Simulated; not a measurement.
System: fcc Al. Method: HSE06 (PAW).

An unreconstructed slab of the (100) face, with its geometry taken from r²SCAN and not relaxed further under HSE06 (forces up to 0.16 eV/Å remain), has 6 atoms, two equal faces of 7.972 Å² each and an energy of -3226.1025 eV. A bulk cell of 2 atoms with the same orientation and in-plane k mesh has -1075.6934 eV. Energies are extrapolated to zero smearing.

Settings: plane-wave cutoff 500 eV, 10×10×1 k mesh (along the axes of the cell as run), Fermi–Dirac smearing 0.1 eV, scalar-relativistic PAW data made under PBE.

Worked out: γ = (E_slab − N E_bulk per atom)/2A = [-3226.1025 − 6 × (-1075.6934/2)]/(2 × 7.972) = 0.0613 eV/Å². With 16.022 J/m² per eV/Å² this is 0.98 J/m², or 0.49 eV per surface cell and face.

Note: exact exchange on metals is sensitive to the k mesh and can open a false gap; the run warned that its exchange threshold was loose for the stress.
